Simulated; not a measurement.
# Energy of Ga in a hypothetical double-hcp structure (space group No. 194) less that of α-phase Ga, by level of theory

No measured value is used here.

```
level (code)         value (meV/atom)
-------------------  ----------------
PBE                       24
PBEsol                     …
PBE-D3(BJ)                 6
```

What belongs in the gaps?


- PBEsol, value (meV/atom): 22

Each level is taken at its own relaxed cell. The program's density-functional and Hartree–Fock values are scalar-relativistic unless marked +SOC, with PAW data made under PBE.
